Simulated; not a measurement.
**Energy of Sb in a hypothetical black-phosphorus-type bulk structure (space group No. 64) less that of rhombohedral A7 Sb, by level of theory**

No measured value is used here.

| level (code) | value (meV/atom) |
|---|---|
| PBE | 45 |
| PBEsol | 52 |
| PBE-D3(BJ) | 51 |

Each level is taken at its own relaxed cell. The program's density-functional and Hartree–Fock values are scalar-relativistic unless marked +SOC, with PAW data made under PBE.

The program is an electronic-structure code.
